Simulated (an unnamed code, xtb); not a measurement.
Stretching the C2–S3 bond in COS (SMILES O=C=S) (multiplicity 1 held, fragments rigid). Energies count from the point at 1.562 Å.
Geometry at that point (charge 0, multiplicity 1):
```xyz
3

O      0.000     0.000    -1.680
C      0.000     0.000    -0.525
S      0.000     0.000     1.037
```

R- and RO- levels are restricted; in cc, def2 and unpolarised 6-31G sets they are followed outwards from rest. Unrestricted levels (U-) break spin symmetry where that is lower. Levels need not reach the same state.

Cores are frozen in the correlated methods.

The values were computed with the unnamed code; xtb for the GFN methods. Each number belongs to the level named beside it. The GFN methods have no spin term and hold the electronic entropy of 300 K.

Q: One of these levels gives 1.968 eV for the energy at R = 4.999 Å. Which?
(A) GFN2-xTB
(B) U-HF/cc-pV(D+d)Z
(C) R-CCSD/cc-pV(D+d)Z
(D) R-SCS-MP2/cc-pV(D+d)Z

A: B, U-HF/cc-pV(D+d)Z. The others give 5.010 (GFN2-xTB), 4.611 (R-SCS-MP2/cc-pV(D+d)Z), 4.057 (R-CCSD/cc-pV(D+d)Z). This far out the restricted reference holds the sulfur atom in a closed-shell singlet, so R-CCSD, like R-SCS-MP2, ends too high for the lowest fragments, CO and triplet sulfur, and its value is not the bond's true dissociation energy.

Doubts at one or more of the structures used: a spin-contaminated determinant (U-HF/cc-pV(D+d)Z); a restricted determinant that unrestricted orbitals would lower (R-SCS-MP2/cc-pV(D+d)Z, R-CCSD/cc-pV(D+d)Z).
